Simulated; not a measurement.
Rock-salt SnTe (cubic form, which distorts at low temperature), treated with PBE (PAW).

Run with plane-wave cutoff 520 eV, 20×20×20 k mesh, Fermi–Dirac smearing 0.05 eV, perturbation theory, scalar-relativistic PAW data made under PBE.

The cell has the measured lattice parameters. Conventional cell: a = 6.3160 Å, b = 6.3160 Å, c = 6.3160 Å, α = 90.00°, β = 90.00°, γ = 90.00°.

```yaml
crystal:
  lattice:
    - [0.00000, 3.15800, 3.15800]
    - [3.15800, 0.00000, 3.15800]
    - [3.15800, 3.15800, 0.00000]
  atoms:
    - { symbol: Sn, position: [0.00000, 0.00000, 0.00000] }
    - { symbol: Te, position: [0.50000, 0.50000, 0.50000] }
```

Harmonic phonon frequencies (cm⁻¹; i marks an imaginary mode; at Γ without the LO shift):

```tsv
q point	frequencies
Γ	?
X	32 32 44 76 76 83
L	?
```

**Question.** What belongs in the gaps?

**Answer.** 
- Γ, frequencies: 0 0 0 34 34 34
- L, frequencies: 79 79 101 101 108 124

No imaginary mode appears at these points.

Note: the solid has no gap at this level, which affects its response; symmetry holds this phase in the static calculation, where it need not be a minimum; the cell isn't this level's own, so it is under some stress, which shifts stiffness and frequencies.
